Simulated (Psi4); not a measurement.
Here is a job for Psi4.
```
memory 2 GB

molecule {
0 2
C    -0.00058846   -0.06735310    0.13145175
C     0.01272709    0.42165409    1.28692893
C    -0.00916618   -0.23508926   -1.20054090
H     0.00817204   -0.08669387    2.25254432
H     0.90933867   -0.33006222   -1.78374476
H    -0.93534543   -0.29851433   -1.77583821
}

set {
  basis sto-3g
  reference uhf
}

energy('mp2')
print_variables()
```

Q: What does this run give for the total energy, MP2 correlation energy, SCF-reference <S^2>, nuclear repulsion energy, number of basis functions?

A: 
| Item | Result |
|---|---|
| total energy | -113.9387 Eh |
| MP2 correlation energy | -0.1254 Eh |
| SCF-reference <S^2> | 1.370 |
| nuclear repulsion energy | 53.3629 Eh |
| number of basis functions | 18 |

These values belong to the state on which the SCF converged, which isn't shown to be the lowest.
